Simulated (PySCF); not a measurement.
Gas-phase reaction: 4 AlH3 + 3 C4H8 (1-butene) ⇌ 4 Al(CH3)3

Method: PySCF energies plus ideal-gas RRHO corrections (1 bar). † marks an energy on the PBE0/def2-TZVP geometry and frequencies; other levels use their own. MP2 and CCSD(T) freeze the core. 6-31G* has spherical d functions here. All species are closed-shell singlets. AlH3: computed as isolated molecules; such fragments, hydroxides, amides, oligomers or adducts are transient or little studied in the gas. MP2 isn't extrapolated to the basis-set limit. CCSD(T) isn't extrapolated to the basis-set limit.

HF/6-31G* gives ΔH°(298 K) = -570 kJ.

Problem. What do PBE/def2-TZVP†, MP2/def2-TZVPP†, CCSD(T)/def2-SVP† give?

Solution. PBE/def2-TZVP†: -776 kJ; MP2/def2-TZVPP†: -789 kJ; CCSD(T)/def2-SVP†: -620 kJ. For scale, ΔH°(298 K) is -570 kJ at this level, -772 kJ at ωB97M-V/def2-TZVP†, and runs from -842 to -570 kJ over the 18 levels computed († marks an energy on the PBE0/def2-TZVP geometry).
